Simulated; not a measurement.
Input file:

```yaml
crystal:
  periodic: [false, false, false]
  atoms:
    - {symbol: C, position_ang: [0.000000, 0.562501, 2.898860]}
    - {symbol: Ga, position_ang: [0.000000, -0.184109, 1.073946]}
    - {symbol: Ga, position_ang: [0.000000, 0.068259, -1.569961]}
    - {symbol: H, position_ang: [0.000000, 1.310927, -0.231782]}
basis:
  gaussian: {orbitals: STO-3G}
total_charge: 1
magnetization: {spin_polarized: false, initial_magnetization: 2}
correlation: {method: fic_mrcisd_q, electrons: outside_noble_gas, active_space: {window: {electrons: 6, orbitals: 8}}}
scf: {lower_state_search: light}
```

```sh
$ dft run in.yaml --threads 1 --pin off --events-out ev --progress --plain --max-ram 2393MiB
```

The program prints:

```
424 factors; integrals over basis functions are off by at most 1.3e-4 eV
mean field evaluation 1: about -104465.8056 eV, gradient 2.6e1 eV
mean field evaluation 2: about -104465.8197 eV, gradient 2.6e1 eV
mean field evaluation 4: about -104468.6010 eV, gradient 1.6e1 eV
mean field evaluation 8: about -104471.3169 eV, gradient 4.7e0 eV
mean field evaluation 16: about -104475.3901 eV, gradient 5.0e-1 eV
mean field evaluation 32: about -104475.7684 eV, gradient 3.3e-1 eV
mean field evaluation 64: about -104475.6099 eV, gradient 1.2e-1 eV
mean field evaluation 96: about -104475.3486 eV, gradient 3.0e0 eV
mean field evaluation 128: about -104475.1443 eV, gradient 7.1e-2 eV
mean field evaluation 160: about -104477.6468 eV, gradient 4.2e-2 eV
...
mean field -104477.63850308 eV, -3839.4823975012 hartree, gradient 2.4e-6 eV, S^2 2.000000; 18 other end points of the search recorded, 0 dependent functions left out
reference -104477.63850308 eV, -3839.4823975012 hartree; 35, 33 occupied and 7, 9 virtual orbitals, 424 factors
state -104480.23824201 eV, -3839.5779361448 hartree
...
state -104480.23824201 eV, -3839.5779361448 hartree; corrected -104483.52084941 eV, -3839.6985697417 hartree
state -104480.08376532 eV, -3839.5722592310 hartree
...
state -104480.08376532 eV, -3839.5722592310 hartree; corrected -104483.23163982 eV, -3839.6879414853 hartree
state -104480.23824201 eV, -3839.5779361448 hartree; corrected -104483.52084941 eV, -3839.6985697417 hartree
state -104480.10011690 eV, -3839.5728601406 hartree
...
contracted CI cycle   3: correlation -2.73213990 eV, -0.1004042895 hartree, residual 8.77e-1 eV
contracted CI cycle   4: correlation -2.76049381 eV, -0.1014462766 hartree, residual 3.23e-1 eV
contracted CI cycle   5: correlation -2.76436723 eV, -0.1015886221 hartree, residual 1.30e-1 eV
contracted CI cycle   6: correlation -2.76497520 eV, -0.1016109645 hartree, residual 5.72e-2 eV
contracted CI cycle   7: correlation -2.76510498 eV, -0.1016157336 hartree, residual 2.56e-2 eV
contracted CI cycle   8: correlation -2.76513011 eV, -0.1016166571 hartree, residual 1.22e-2 eV
contracted CI cycle   9: correlation -2.76513506 eV, -0.1016168391 hartree, residual 4.97e-3 eV
contracted CI cycle  10: correlation -2.76513585 eV, -0.1016168681 hartree, residual 1.93e-3 eV
contracted CI cycle  11: correlation -2.76513598 eV, -0.1016168730 hartree, residual 8.36e-4 eV
contracted CI cycle  12: correlation -2.76513601 eV, -0.1016168740 hartree, residual 4.14e-4 eV
state -104480.10011690 eV, -3839.5728601406 hartree; corrected -104483.24639304 eV, -3839.6884836560 hartree
state -104480.23824201 eV, -3839.5779361448 hartree; corrected -104483.52084941 eV, -3839.6985697417 hartree
1 active orbitals were swapped for others, from the solution at -104480.08376532 eV, -3839.5722592310 hartree to that at -104480.10011690 eV, -3839.5728601406 hartree; typed "places" are swapped only where nearly empty or full, and so, without "given_window_search", are "orbital_numbers", "shells" and a window whose orbitals a file names under [Active]
the orbitals are reached from a further start. From the first start the search ends at -104480.10011690 eV, -3839.5728601406 hartree
Total energy: -104483.52084941 eV, -3839.6985697417 hartree
```

Natural occupations: 1.6704 1.0015 0.9999 0.9933 0.9863 0.3279 0.0133 0.0074.

Ran on 1 thread of Arm Neoverse V1, shared host: 81 s wall, 0.22 GiB peak host memory.
